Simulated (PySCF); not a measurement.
C4H9NO.
SMILES with atom numbers: `[CH3:1][CH:2]([CH3:3])[C:4]([NH2:5])=[O:6]` (hydrogens: H7, H8, H9 on C1; H10 on C2; H11, H12, H13 on C3; H14, H15 on N5)

Cartesian coordinates in Å at the PBE0-D3(BJ)/def2-TZVP level; atoms count from 1:
```xyz
15
C4H9NO angstrom
C     -0.9642   -1.2974    0.4366
C     -0.1065   -0.1610   -0.1035
C     -0.9650    0.9991   -0.5925
C      0.8169    0.3367    0.9977
N      2.1439    0.2594    0.7314
O      0.3924    0.7817    2.0438
H     -1.5312   -0.9524    1.3029
H     -1.6662   -1.6413   -0.3265
H     -0.3553   -2.1490    0.7480
H      0.4967   -0.5341   -0.9395
H     -1.6489    0.6625   -1.3747
H     -0.3542    1.8093   -0.9971
H     -1.5525    1.3992    0.2358
H      2.7959    0.5794    1.4268
H      2.4905   -0.1137   -0.1318
```

All values: wB97X-D/pcSseg-2 (PySCF, non-relativistic), on one gas-phase PBE0-D3(BJ)/def2-TZVP geometry that isn't relaxed in the solvent. The solvent is an IEF-PCM continuum (Bondi radii, 1.10 Å for H, scaled by 1.2). The model holds no explicit solvent molecules, cavitation or dispersion.

Gas phase at wB97X-D/pcSseg-2: HOMO -9.17 eV, LUMO 1.96 eV, dipole 3.76 D.

Problem. What does the continuum do to the energy, the frontier levels and the dipole at wB97X-D/pcSseg-2 in chloroform?

Solution. 
```
   solvent      ε  E(solvent) − E(gas) (kJ/mol)  polarisation term (kJ/mol)  distortion of the solute (kJ/mol)  HOMO (eV)  LUMO (eV)  dipole (D)
chloroform  4.711                        -27.87                      -32.44                               4.57      -9.35       2.33        4.76
```

The polarisation term is half the interaction of the solute with the surface charges that it induces; the rest is the cost of distorting the solute's density. The sum is the electrostatic part of solvation alone.

Problem. Which radius a makes the point-dipole formula ΔE = −[(ε − 1)/(2ε + 1)]·μ²/a³ give the value in chloroform, with the gas-phase dipole?

Solution. μ = 1.481 au and |ΔE| = 0.01062 Eh give a = 2.22 Å; the farthest nucleus lies 3.10 Å from the centroid of the nuclei, so such a sphere wouldn't even hold the nuclei. The formula assumes a rigid point dipole at the centre of a sphere.

Problem. Give the dipole vector in the frame of the coordinates (D, pointing from negative to positive charge), gas and chloroform.

Solution. Gas (1.95, -1.24, -2.97), solvent (2.49, -1.56, -3.74). Its length changes by +26 % and its direction by less than 1°.

The pairwise dispersion term of wB97X-D wasn't added to the energies; at a given geometry it leaves orbitals and properties as they are.

Of two timed runs behind this (wB97X-D/pcSseg-2 NMR shielding; inputs of 15 atoms), the shorter needed 66 s of wall time and the longer 68 s, on one thread of Arm Neoverse V1. The hosts were shared, so the times are rough.
